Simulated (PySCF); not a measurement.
# CHO2 (SMILES [O]C=O) at U-wB97X-V/STO-3G

What is the vertical doublet–quartet gap of CHO2 at U-wB97X-V/STO-3G? 

Program for the calculation: PySCF 2.14.0.

12 further runs of the same task are left out: 3 that didn't finish, 9 set aside as unsound or not needed.

## Step 1: The system as given

CHO2: 4 atoms, total charge 0, spin state doublet. As SMILES, `[O]C=O`. Geometry: relaxed at PBE0-D4/def2-TZVP.

Bond lengths: O1–C2 1.215 Å, C2–O3 1.215 Å, C2–H4 1.171 Å. Angles: O1–C2–O3 145.7°, O1–C2–H4 107.1°, O3–C2–H4 107.1°.

## Step 2: The energy at U-wB97X-V/STO-3G

File job.py:

```python
from pyscf import gto, dft

mol = gto.M(
    atom=[
    ('O', (-1.139100, 0.040200, 0.481900)),
    ('C', (-0.004500, -0.097700, 0.071000)),
    ('O', (1.014500, -0.755200, 0.138000)),
    ('H', (0.184800, 0.752600, -0.711300)),
],
    max_memory=1860,
    spin=1,
    verbose=3,
    basis='sto-3g',
    charge=0,
)

ks = dft.UKS(mol)
ks.xc = 'wb97x-v'
ks.grids.level = 5
ks.nlcgrids.level = 1
ks.conv_tol = 1e-10
ks.kernel()
if not ks.converged:
    ks = ks.newton().run(ks.mo_coeff, ks.mo_occ)

energy = ks.e_tot
print('Final energy', energy)
```

Run with:

```bash
OMP_NUM_THREADS=1 python job.py
```

The log of the run:

```text
WARN: HOMO -0.236701109616098 >= LUMO -0.236701109616094

converged SCF energy = -186.422738373095  <S^2> = 0.75582642  2S+1 = 2.005818
Final energy -186.42273837309548
```

Run time: 20 s. Hardware: 1 thread of Arm Neoverse V2, shared host; peak memory 0.19 GiB.

## Step 3: The quartet

File input.xyz:

```xyz
4
CHO2
O     -1.139100     0.040200     0.481900
C     -0.004500    -0.097700     0.071000
O      1.014500    -0.755200     0.138000
H      0.184800     0.752600    -0.711300
```

File calc.py:

```python
from pyscf import gto, dft

system = gto.M(
    atom='input.xyz',
    max_memory=1860,
    verbose=3,
    basis='sto-3g',
    spin=3,
    charge=0,
)

mf = dft.UKS(system)
mf.xc = 'wb97x-v'
mf.grids.level = 5
mf.nlcgrids.level = 1
mf.conv_tol = 1e-10
mf.kernel()
if not mf.converged:
    mf = mf.newton().run(mf.mo_coeff, mf.mo_occ)

e_tot = mf.e_tot
print('E = %.10f Eh' % e_tot)
```

Run with:

```bash
OMP_NUM_THREADS=1 python calc.py
```

The log of the run:

```text
WARN: HOMO 0.107630784569816 >= LUMO -0.357642820997436

converged SCF energy = -186.236439956798  <S^2> = 3.7545667  2S+1 = 4.0022827
E = -186.2364399568 Eh
```

It took 15 s on 1 thread of Arm Neoverse V2, shared host; peak memory 0.19 GiB.

## Step 4: Results

Level: U-wB97X-V/STO-3G.

```
                                        quantity          value
                           doublet: total energy  -186.42274 Eh
                          doublet: dipole moment         1.15 D
     doublet: HOMO energy (highest over α and β)       -7.02 eV
      doublet: LUMO energy (lowest over α and β)        0.56 eV
                                   doublet: ⟨S²⟩          0.756
                           quartet: total energy  -186.23644 Eh
                          quartet: dipole moment         0.56 D
     quartet: HOMO energy (highest over α and β)       -2.04 eV
      quartet: LUMO energy (lowest over α and β)        0.98 eV
                                   quartet: ⟨S²⟩          3.755
vertical energy of the quartet above the doublet       5.069 eV
```

At this shape the quartet lies 5.07 eV (117 kcal/mol) above the doublet. In a minimal basis such a difference can be off by several eV, whatever the method.
